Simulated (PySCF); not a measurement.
# One shape, several levels: doublet BN+

Aim: a comparison of 3 runs (UB2PLYP/cc-pVTZ, UB3LYP/cc-pVTZ, USVWN5/cc-pVTZ) of doublet BN+. 

Program for the calculation: PySCF 2.14.0.

3 further runs of the same task are left out: 3 set aside as unsound or not needed. Runs told in other sessions of the task aren't counted.

### Step 1. The molecule

BN+ has 2 atoms, charge +1, and is taken as a doublet. As SMILES of the parent species, `B#N`. Geometry: relaxed at GFN2-xTB. That shape belongs to the parent species and isn't relaxed for this state.

Bond lengths: B1–N2 1.268 Å.

### Step 2. The energy at UB2PLYP/cc-pVTZ (run 1)

Input file geometry.xyz:

```xyz
2

B      0.000000     0.000000     0.000000
N      0.000000     0.000000     1.268430
```

Input file calc.py:

```python
from pyscf import gto, dft, mp

system = gto.M(
    atom='geometry.xyz',
    spin=1,
    basis='cc-pvtz',
    charge=1,
    verbose=4,
    max_memory=1860,
)

myscf = dft.UKS(system, xc='0.53*HF + 0.47*B88, 0.73*LYP')
myscf.grids.level = 5
myscf.conv_tol = 1e-10
myscf.kernel()
if not myscf.converged:
    myscf = myscf.newton().run(myscf.mo_coeff, myscf.mo_occ)

pt = mp.MP2(myscf, frozen=2).run()
energy = myscf.e_tot + 0.27 * pt.e_corr
print('PT2 part  %.8f' % (0.27 * pt.e_corr))
print('E(%s) = %.9f' % ('B2PLYP', energy))
```

Started as:

```console
$ OMP_NUM_THREADS=1 python calc.py
```

Output:

```text
PySCF version 2.14.0

[... 52 lines left out ...]
WARN: beta  nocc = 5  HOMO -0.327110672312159 >= LUMO -0.327110672312146
[... 1 line left out ...]
WARN: HOMO -0.327110672312145 >= LUMO -0.327110672312146
[... 70 lines left out ...]
converged SCF energy = -78.8355429220928  <S^2> = 0.75760959  2S+1 = 2.0075952
[... 1 line left out ...]
******** <class 'pyscf.mp.ump2.UMP2'> ********
nocc = (np.int64(4), np.int64(3)), nmo = (58, 58)
frozen orbitals 2
E(UMP2) = -79.1617247701367  E_corr = -0.32618184804391
E(SCS-UMP2) = -79.1578604294992  E_corr = -0.322317507406387
E_corr(same-spin) = -0.0797315887457365
E_corr(oppo-spin) = -0.246450259298174
PT2 part  -0.08806910
E(B2PLYP) = -78.923612021
```

It took 8.1 s on 1 thread of Arm Neoverse V1, shared host; peak memory 0.29 GiB.

### Step 3. The energy at UB3LYP/cc-pVTZ (run 2)

Input file calc.py:

```python
from pyscf import gto, dft

system = gto.Mole()
system.atom = [
    ('B', (0.000000, 0.000000, 0.000000)),
    ('N', (0.000000, 0.000000, 1.268430)),
]
system.max_memory = 1860
system.charge = 1
system.verbose = 3
system.spin = 1
system.basis = 'cc-pvtz'
system.build()

mf = dft.UKS(system)
mf.xc = 'b3lyp'
mf.grids.level = 5
mf.conv_tol = 1e-10
mf.kernel()
if not mf.converged:
    mf = mf.newton().run(mf.mo_coeff, mf.mo_occ)

energy = mf.e_tot
print(f'total energy: {energy:.8f} hartree')
```

Started as:

```console
$ OMP_NUM_THREADS=1 python calc.py
```

Output:

```text
WARN: HOMO -0.334103103844652 >= LUMO -0.33410310384465

converged SCF energy = -78.9829028323319  <S^2> = 0.76099104  2S+1 = 2.010961
total energy: -78.98290283 hartree
```

Run time: 7.5 s. Hardware: 1 thread of Arm Neoverse V1, shared host; peak memory 0.29 GiB.

### Step 4. The energy at USVWN5/cc-pVTZ (run 3)

Input file job.py:

```python
from pyscf import gto, dft

mol = gto.M(
    atom='B 0.000000 0.000000 0.000000; N 0.000000 0.000000 1.268430',
    charge=1,
    max_memory=1860,
    basis='cc-pvtz',
    spin=1,
    verbose=4,
)

mf = dft.UKS(mol)
mf.xc = 'svwn'
mf.grids.level = 5
mf.conv_tol = 1e-10
mf.kernel()
if not mf.converged:
    mf = mf.newton().run(mf.mo_coeff, mf.mo_occ)

etot = mf.e_tot
print('E = %.10f Eh' % etot)
```

Started as:

```console
$ OMP_NUM_THREADS=1 python job.py
```

Output:

```text
PySCF version 2.14.0

[... 52 lines left out ...]
WARN: beta  nocc = 5  HOMO -0.33046697501674 >= LUMO -0.33046697501673
[... 79 lines left out ...]
SCF not converged.
SCF energy = -78.2520057440081 after 50 cycles  <S^2> = 0.76927751  2S+1 = 2.0191855
[... 60 lines left out ...]
converged SCF energy = -78.2537221369049  <S^2> = 0.99356111  2S+1 = 2.2303014
E = -78.2537221369 Eh
```

It took 24 s on 1 thread of Arm Neoverse V1, shared host; peak memory 0.21 GiB.

### Step 5. Overview of the runs

```csv
run,level,frozen core orbitals,energy (Eh),HOMO energy (eV),LUMO energy (eV),⟨S²⟩,wall time
1,UB2PLYP/cc-pVTZ,2,-78.923612,-19.19,-14.08,0.758,8.1 s
2,UB3LYP/cc-pVTZ,–,-78.982903,-17.96,-15.78,0.761,7.5 s
3,USVWN5/cc-pVTZ,–,-78.253722,-16.93,-16.76,0.994,24 s
```

### Step 6. Summary of results

| quantity | value |
| --- | --- |
| run 3: total energy | -78.25372 Eh |
| run 3: HOMO energy (highest over α and β) | -16.93 eV |
| run 3: LUMO energy (lowest over α and β) | -16.76 eV |
| run 3: ⟨S²⟩ | 0.994 |

What this shows: Totals of different functionals can't be ranked against each other. Spin contamination of the reference: run 3 ⟨S²⟩ = 0.99. All runs together took 40 s, the longest 24 s.
